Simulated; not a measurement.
Antifluorite Na2Se, treated with BLYP (plane waves, PAW).

Run with plane-wave cutoff 520 eV, 8×8×8 k mesh, Fermi–Dirac smearing 0.01 eV, scalar-relativistic PAW data made under PBE.

Cell (measured lattice):

```cif
data_Na2Se
_chemical_formula_sum 'Na2 Se1'
_space_group_name_H-M_alt 'P 1'
_space_group_IT_number 1
_cell_length_a 4.82473
_cell_length_b 4.82473
_cell_length_c 4.82473
_cell_angle_alpha 60.000
_cell_angle_beta 60.000
_cell_angle_gamma 60.000
loop_
_space_group_symop_operation_xyz
  'x, y, z'
loop_
_atom_site_label
_atom_site_type_symbol
_atom_site_fract_x
_atom_site_fract_y
_atom_site_fract_z
_atom_site_occupancy
Na1 Na 0.25000 0.25000 0.25000 1
Na2 Na 0.75000 0.75000 0.75000 1
Se1 Se 0.00000 0.00000 0.00000 1
```

Q: What does this level give for the band gap?

A: 
* **band gap**: 2.14 eV (direct)

Note: cell and atoms aren't relaxed at this level (pressure 1.0 GPa).

Spin–orbit coupling is not included.

Computing time: around 11 core-seconds (rough).
